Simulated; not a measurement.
The pair A = HF (SMILES F) (first 2 atoms), B = HF (SMILES F); geometry from B3LYP-D3(BJ)/def2-TZVP.
(charge 0, multiplicity 1):
```tsv
atom	x (Å)	y (Å)	z (Å)
F	-0.0844	0.7166	-0.1492
H	-0.0478	0.5509	0.7670
F	0.3556	-0.0659	2.4152
H	1.0305	-0.7027	2.4125
```

Frozen-core correlation.

Codes used: unnamed code (Gaussian basis) for Hartree–Fock, density functionals and correlated methods. Values without a source in brackets are computed.

Total energies (hartree), monomers frozen at their geometry in the pair:

| structure | HF/aug-cc-pVDZ | PBE/def2-TZVPPD | MP2/aug-cc-pVDZ |
|---|---|---|---|
| AB | -200.0719563 | -200.8008554 | -200.5190152 |
| A in the pair's basis | -100.0327330 | -100.3967176 | -100.2561752 |
| B in the pair's basis | -100.0331888 | -100.3967099 | -100.2565129 |
| A | -100.0326239 | -100.3966857 | -100.2557517 |
| B | -100.0328918 | -100.3966772 | -100.2557931 |

Task: Work out the interaction energy without and with the counterpoise correction, and the superposition error, for each level.

Result: 
E(AB) − E(A) − E(B), times 627.509 kcal/mol, with the monomers in their own basis and then in the pair's basis:
- HF/aug-cc-pVDZ: -4.04 uncorrected, -3.79 corrected; the monomers gain 0.25 kcal/mol from borrowed functions
- PBE/def2-TZVPPD: -4.70 uncorrected, -4.66 corrected; the monomers gain 0.04 kcal/mol from borrowed functions
- MP2/aug-cc-pVDZ: -4.69 uncorrected, -3.97 corrected; the monomers gain 0.72 kcal/mol from borrowed functions

The program is a first-principles code.
